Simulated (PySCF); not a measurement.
PySCF input (MN15/def2-TZVPD):

```python
from pyscf import gto, scf, dft

mol = gto.M(
    atom='''
    C     0.00171763   -0.00263817    0.32505308
    F    -0.01708335    1.26042782   -0.06192073
    F     1.09904525   -0.61482395   -0.08303830
    F    -1.08310698   -0.64384509   -0.07174301
    ''',
    basis='def2-tzvpd',
    charge=0,
    spin=1,
    verbose=4,
)

mf = dft.UKS(mol, xc='mn15').density_fit(auxbasis='def2-universal-jkfit')
mf.grids.level = 4
mf.conv_tol = 1e-9
mf.max_cycle = 100
mf.max_memory = 1500
mf.kernel()
if not mf.converged:
    mf = mf.newton()
    mf.kernel(mf.make_rdm1())
for _ in range(2):
    mo, _, stable, _ = mf.stability(return_status=True)
    if stable:
        break
    mf.kernel(mf.make_rdm1(mo, mf.mo_occ))
mf.analyze()
```

End of the output:

```
Extra cycle  E= -337.440143045256  delta_E= 5.17e-12  |g|= 8.35e-06  |ddm|= 6.81e-06
converged SCF energy = -337.440143045256  <S^2> = 0.75190626  2S+1 = 2.0019053
uhf_internal: lowest eigs of H = [0.55295082 0.57793172 0.61644929]
<class 'pyscf.df.df_jk.DFUKS'> wavefunction is stable in the internal stability analysis
**** SCF Summaries ****
Total Energy =                        -337.440143045255809
Nuclear Repulsion Energy =             123.810023686406808
One-electron Energy =                 -714.453454488037437
Two-electron Energy =                  253.203287756374863
Two-electron Coulomb Energy =          289.691685566708486
DFT Exchange-Correlation Energy =      -36.488397810333623
HOMO-LUMO gap [eV] =                     6.924451325160324
**** MO energy ****
                             alpha | beta                alpha | beta
MO #1   energy= -24.3481139362527  | -24.3457927760344  occ= 1 | 1
MO #2   energy= -24.3481091281798  | -24.3457879130761  occ= 1 | 1
MO #3   energy= -24.3480786696976  | -24.3457517611823  occ= 1 | 1
MO #4   energy= -10.3192453625724  | -10.3090639408977  occ= 1 | 1
MO #5   energy= -1.3872193138304   | -1.37942040282319  occ= 1 | 1
MO #6   energy= -1.29810413668197  | -1.29219296215072  occ= 1 | 1
MO #7   energy= -1.29810217523205  | -1.29219107240897  occ= 1 | 1
MO #8   energy= -0.770902268220702 | -0.755338765497815 occ= 1 | 1
MO #9   energy= -0.678884673645068 | -0.668365785039901 occ= 1 | 1
MO #10  energy= -0.678883599813846 | -0.668364940589079 occ= 1 | 1
MO #11  energy= -0.648742913084089 | -0.614421074055201 occ= 1 | 1
MO #12  energy= -0.558742333512832 | -0.549849575828788 occ= 1 | 1
MO #13  energy= -0.558741848182456 | -0.549848600418198 occ= 1 | 1
MO #14  energy= -0.525901864291057 | -0.518536008632964 occ= 1 | 1
MO #15  energy= -0.525901165146074 | -0.518534851819988 occ= 1 | 1
MO #16  energy= -0.500968521426714 | -0.498672737781716 occ= 1 | 1
MO #17  energy= -0.318479174731504 | -0.0640102799802058 occ= 1 | 0
MO #18  energy= 0.061209684704334  | 0.0700268947356584 occ= 0 | 0
MO #19  energy= 0.0989396940545388 | 0.101409340182114  occ= 0 | 0
MO #20  energy= 0.0989397885076962 | 0.10140945584079   occ= 0 | 0
MO #21  energy= 0.10754179296291   | 0.120251666369138  occ= 0 | 0
MO #22  energy= 0.157128653239933  | 0.157605455767558  occ= 0 | 0
MO #23  energy= 0.157128829902993  | 0.157605630096153  occ= 0 | 0
MO #24  energy= 0.168506368345623  | 0.172944290052378  occ= 0 | 0
MO #25  energy= 0.168506584485874  | 0.172944383132159  occ= 0 | 0
MO #26  energy= 0.171355519392679  | 0.182296770737367  occ= 0 | 0
MO #27  energy= 0.201991629370912  | 0.21917889475616   occ= 0 | 0
MO #28  energy= 0.201992187022288  | 0.229295875501436  occ= 0 | 0
MO #29  energy= 0.212333604028844  | 0.229296669105135  occ= 0 | 0
MO #30  energy= 0.238400142638582  | 0.238176878143907  occ= 0 | 0
MO #31  energy= 0.285646468025075  | 0.296916136591612  occ= 0 | 0
MO #32  energy= 0.331293261549234  | 0.347601072462403  occ= 0 | 0
MO #33  energy= 0.331293613934541  | 0.347601564799513  occ= 0 | 0
MO #34  energy= 0.337037260433463  | 0.353094272266423  occ= 0 | 0
MO #35  energy= 0.355128751182485  | 0.360189091742184  occ= 0 | 0
MO #36  energy= 0.355129308741939  | 0.360189899097997  occ= 0 | 0
MO #37  energy= 0.368327058471793  | 0.397127245416164  occ= 0 | 0
MO #38  energy= 0.394169364642604  | 0.397128186493465  occ= 0 | 0
MO #39  energy= 0.394170125899271  | 0.407519130894468  occ= 0 | 0
MO #40  energy= 0.451479363804386  | 0.456781033403084  occ= 0 | 0
MO #41  energy= 0.451479979778282  | 0.456781523665005  occ= 0 | 0
MO #42  energy= 0.453045669444006  | 0.458311370763051  occ= 0 | 0
MO #43  energy= 0.541875516410549  | 0.55057053551274   occ= 0 | 0
MO #44  energy= 0.611075406341471  | 0.61273634052078   occ= 0 | 0
MO #45  energy= 0.611076397786524  | 0.612737523162709  occ= 0 | 0
MO #46  energy= 0.626304005102971  | 0.631165945104957  occ= 0 | 0
MO #47  energy= 0.626305062213092  | 0.631167190860271  occ= 0 | 0
MO #48  energy= 0.654292096472228  | 0.656982002116117  occ= 0 | 0
MO #49  energy= 0.654293461084308  | 0.656983376825815  occ= 0 | 0
MO #50  energy= 0.668598044874244  | 0.668272199225054  occ= 0 | 0
MO #51  energy= 0.693647571900753  | 0.701646538818285  occ= 0 | 0
MO #52  energy= 0.703489805160847  | 0.707955799355191  occ= 0 | 0
MO #53  energy= 0.7417774536798    | 0.746848624008848  occ= 0 | 0
MO #54  energy= 0.741778204620494  | 0.74684924248681   occ= 0 | 0
MO #55  energy= 0.829626191089109  | 0.836154656792068  occ= 0 | 0
MO #56  energy= 0.829627238285322  | 0.836614489893335  occ= 0 | 0
MO #57  energy= 0.831328930197369  | 0.83661563562273   occ= 0 | 0
MO #58  energy= 0.905226478500171  | 0.929690574646929  occ= 0 | 0
MO #59  energy= 0.928954974398908  | 0.940847640955098  occ= 0 | 0
MO #60  energy= 0.928960046687804  | 0.940853313042813  occ= 0 | 0
MO #61  energy= 1.0272101458997    | 1.03037540667598   occ= 0 | 0
MO #62  energy= 1.02721107218422   | 1.03037637923061   occ= 0 | 0
MO #63  energy= 1.05060275264243   | 1.05198542192047   occ= 0 | 0
MO #64  energy= 1.10776744212964   | 1.13390864163155   occ= 0 | 0
MO #65  energy= 1.12489518250005   | 1.13390933128114   occ= 0 | 0
MO #66  energy= 1.12489568768888   | 1.14194018163253   occ= 0 | 0
MO #67  energy= 1.1933915211055    | 1.22729805722755   occ= 0 | 0
MO #68  energy= 1.20883430021089   | 1.23548129059714   occ= 0 | 0
MO #69  energy= 1.208834665762     | 1.23548229601226   occ= 0 | 0
MO #70  energy= 1.24547681452747   | 1.24329904591529   occ= 0 | 0
MO #71  energy= 1.27390878640649   | 1.28389348318488   occ= 0 | 0
MO #72  energy= 1.27390977519171   | 1.28389414506859   occ= 0 | 0
MO #73  energy= 1.38835033104075   | 1.40606998911335   occ= 0 | 0
MO #74  energy= 1.38835248343586   | 1.40607307505896   occ= 0 | 0
MO #75  energy= 1.5707341870026    | 1.7061811428288    occ= 0 | 0
MO #76  energy= 2.02892852344029   | 2.03956238026695   occ= 0 | 0
MO #77  energy= 2.04397966704911   | 2.0550886004457    occ= 0 | 0
MO #78  energy= 2.04398109028989   | 2.05509006713789   occ= 0 | 0
MO #79  energy= 2.10267985013533   | 2.09880842642584   occ= 0 | 0
MO #80  energy= 2.12285368180961   | 2.15579951983926   occ= 0 | 0
MO #81  energy= 2.12285483026885   | 2.15580080096423   occ= 0 | 0
MO #82  energy= 2.17252705838835   | 2.21862313389337   occ= 0 | 0
MO #83  energy= 2.234902671328     | 2.23444930952064   occ= 0 | 0
MO #84  energy= 2.26311429129327   | 2.27594866648393   occ= 0 | 0
MO #85  energy= 2.26311608983717   | 2.27595047567684   occ= 0 | 0
MO #86  energy= 2.41416390376201   | 2.43036129586569   occ= 0 | 0
MO #87  energy= 2.41416757676075   | 2.43036554811263   occ= 0 | 0
MO #88  energy= 2.51454358094225   | 2.52238937254723   occ= 0 | 0
MO #89  energy= 2.55416970488525   | 2.58436798232559   occ= 0 | 0
MO #90  energy= 2.55417363080173   | 2.58437196275161   occ= 0 | 0
MO #91  energy= 2.70363599599864   | 2.73425045713      occ= 0 | 0
MO #92  energy= 2.85887059374604   | 2.86208468313953   occ= 0 | 0
MO #93  energy= 2.85887209884289   | 2.86208666919175   occ= 0 | 0
MO #94  energy= 2.98465729576102   | 3.09002951265444   occ= 0 | 0
MO #95  energy= 3.04657914893962   | 3.09219996420317   occ= 0 | 0
MO #96  energy= 3.04658285889057   | 3.09220416701143   occ= 0 | 0
MO #97  energy= 3.07765368980445   | 3.14268215799707   occ= 0 | 0
MO #98  energy= 3.16135441396644   | 3.20054332446155   occ= 0 | 0
MO #99  energy= 3.16135731649414   | 3.20054508340779   occ= 0 | 0
MO #100 energy= 3.18785693024569   | 3.26149577164191   occ= 0 | 0
MO #101 energy= 3.18785801383304   | 3.26880967637234   occ= 0 | 0
MO #102 energy= 3.25879718058779   | 3.2688121826007    occ= 0 | 0
MO #103 energy= 3.39041384763082   | 3.46588140071025   occ= 0 | 0
MO #104 energy= 3.39041815351544   | 3.46588524808473   occ= 0 | 0
[...]
```

It need not be the lowest isomer of its formula.
